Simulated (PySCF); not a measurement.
Spectrum to structure. Computed with TDDFT CAM-B3LYP/def2-SVPD, vertical, gas phase, core orbitals frozen in the response (PySCF). Geometries: GFN2-xTB, one conformer each.

```csv
state,λ (nm),f
S1,229.1,0.023
S2,219.5,0.0053
S3,188.2,0.018
S4,185.4,0.041
S5,176.5,0.111
S6,168.6,0.267
S7,164.8,0.0042
S8,162.3,0.0009
```

Problem. Which candidate is it? All have the formula C4H5NO.
A. `O=C[C@H](C)C#N`
B. `CC(=O)CC#N`
C. `c1(oncc1)C`
D. `C[C@@]1(C#N)CO1`
E. `O=CNC1C=C1`

Solution. E. Its S1 lies at 5.41 eV; the nearest of the others has S1 at 4.52 eV. S1 is HOMO→LUMO (91%). Löwdin shares by element: HOMO nitrogen 36%, carbon 22% or more, oxygen 20% (atoms not listed hold the other 22%); LUMO carbon 69% or more, hydrogen 15% or more (atoms not listed hold the other 16%). At the same level the other candidates give, for their lowest levels:
- `C[C@@]1(C#N)CO1`: 168 nm (f 0.015); 163 nm (f 0.006); 158 nm (f 0.009); 155 nm (f 0.029); 149 nm (f 0.002); T1 6.17 eV; HOMO -10.34, LUMO 1.06 eV
- `CC(=O)CC#N`: 275 nm (f 0.000); 169 nm (f 0.012); 164 nm (f 0.003); 159 nm (f 0.014); 156 nm (f 0.032); T1 3.94 eV; HOMO -9.55, LUMO -0.10 eV
- `Cc1ccno1`: 192 nm (f 0.190); 191 nm (f 0.006); 175 nm (f 0.003); 169 nm (f 0.014); 155 nm (f 0.002); T1 4.23 eV; HOMO -8.75, LUMO 0.78 eV
- `C[C@H](C#N)C=O`: 290 nm (f 0.000); 171 nm (f 0.003); 163 nm (f 0.014); 159 nm (f 0.009); 156 nm (f 0.008); T1 3.66 eV; HOMO -9.74, LUMO -0.51 eV

The values belong to the conformer `[O:1]=[CH:2][NH:3][CH:4]1[CH:5]=[CH:6]1`: O1–C2–N3–C4 0°, C2–N3–C4–C5 150°.
Triplets come from the Tamm–Dancoff approximation.

Cost: 5 timed runs behind this (TDDFT CAM-B3LYP/def2-SVPD; inputs of 11 atoms) took 13 to 24 s of wall time each (median 22 s), on one thread of Intel Xeon 6975P-C or Intel Xeon Platinum 8375C. The hosts were shared, so the times are rough.
